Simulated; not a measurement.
The same path of FH3Si + H2S (8 atoms, charge 0, multiplicity 1) was run 3 times with different band settings. Lost on the way: Si1–F2, S6–H8. Made: Si1–S6, F2–H8.

The calculation used RKS PBE0-D4/6-31G*.

Relaxed end points:

```xyz
8
Properties=species:S:1:pos:R:3
Si 0.418 0.065 -0.166
F 0.171 -0.165 1.417
H 1.881 -0.014 -0.419
H -0.090 1.405 -0.551
H -0.282 -1.003 -0.924
S -3.249 0.091 1.078
H -3.338 -1.239 0.894
H -2.100 -0.014 1.771
```

```xyz
8
Properties=species:S:1:pos:R:3
Si -0.410 -0.083 -0.530
F -0.288 0.657 2.635
H 0.579 -0.929 0.181
H -0.049 1.352 -0.474
H -0.532 -0.538 -1.941
S -2.346 -0.189 0.440
H -2.419 -1.533 0.498
H -1.123 0.390 2.292
```

Common settings: movable images 9; climbing image yes; optimiser quadratic models (default); start path through a guess of the saddle point; force threshold 0.05 eV/Å; iteration limit 60; end points relaxed.

| run | spring |
| --- | --- |
| 1 | 5.0 eV/Å² |
| 2 | 0.1 eV/Å² |
| 3 | 0.1 eV/Å² |

Task: What does each run give, and how far can it be trusted?

Result: Run 1: converged after 13 iterations, highest image 1.742 eV above the first end. A vibrational analysis at the climbing image gives one clearly imaginary mode, 582i cm⁻¹: a first-order saddle point.
Run 2: converged after 26 iterations, highest image 1.742 eV above the first end. Another band between the same ends (9 images) ends at a top of the same energy, where a vibrational analysis finds 1 clearly imaginary mode.
Run 3: converged after 26 iterations, highest image 1.742 eV above the first end. Another band between the same ends (9 images) ends at a top of the same energy, where a vibrational analysis finds 1 clearly imaginary mode.
The orbitals stay closed-shell, which can raise the energy where a bond breaks towards radicals; this wasn't checked here.

Wall-clock times: PBE0-D4/6-31G* relaxation (2 runs, 8 atoms), 19 to 27 s each; PBE0-D4/6-31G* vibrational analysis, 77 s; PBE0-D4/6-31G* path search (3 runs, 8 atoms), 4.8 to 8.2 min each. They ran on one thread of Arm Neoverse V1. Launch command: `dft run input.yaml --threads 1 --pin off --max-ram 2048MiB --backend cpu --events-out ev --progress --plain --runs-dir out`. Each time covers all that its run computed. The hosts were shared with other jobs. The program was a development build.
